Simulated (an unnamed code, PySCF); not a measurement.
The pair A = CH2O (SMILES C=O) (first 4 atoms), B = CH2O (SMILES C=O); geometry from B3LYP-D3(BJ)/def2-TZVP.
(charge 0, multiplicity 1):
```csv
atom,x (Å),y (Å),z (Å)
C,0.4344,-0.1544,-0.1398
O,-0.1445,0.8975,-0.2220
H,-0.1003,-1.1209,-0.1396
H,1.5356,-0.2159,-0.0809
C,-0.0745,0.5848,2.8617
O,0.4922,-0.4218,2.5274
H,-0.2385,0.8242,3.9281
H,-0.4526,1.3086,2.1182
```

Correlated levels freeze the cores. CBS(a, b) extrapolates the correlation energy as X⁻³ and adds the Hartree–Fock energy of set b. MP2 and its Hartree–Fock in aug-cc-pVTZ are density fitted.

Programs: the unnamed code with Gaussian orbitals; PySCF for the dispersion terms. Each number belongs to the level named beside it.

The monomers are drawn apart, rigid, along the line of their centres of mass. Counterpoise-corrected interaction energies (kcal/mol):

| level | R = 3.964 Å | R = 5.036 Å |
|---|---|---|
| PBE/def2-TZVPPD | -1.6457 | -0.6636 |
| PBE-D3(BJ)/def2-TZVPPD | -2.0710 | -0.7882 |
| wB97M-V/def2-TZVPPD | -2.0415 | -0.8549 |
| MP2/CBS(aug-cc-pVDZ, aug-cc-pVTZ) + ΔCCSD(T)/aug-cc-pVDZ | -1.9912 | -0.8121 |

R is the distance of the centres of mass. Find the local exponent m of E ∝ R⁻ᵐ between the two points.


m = ln(E₁/E₂)/ln(R₂/R₁): PBE/def2-TZVPPD 3.8; PBE-D3(BJ)/def2-TZVPPD 4.0; wB97M-V/def2-TZVPPD 3.6; MP2/CBS(aug-cc-pVDZ, aug-cc-pVTZ) + ΔCCSD(T)/aug-cc-pVDZ 3.7. For scale, two fixed dipoles give m = 3, dipole and quadrupole 4, quadrupoles 5, and dispersion or dipole-induced dipole 6 at long range; at these distances several terms mix, and what is left of overlap and damping shifts m, so it need not match one of them.
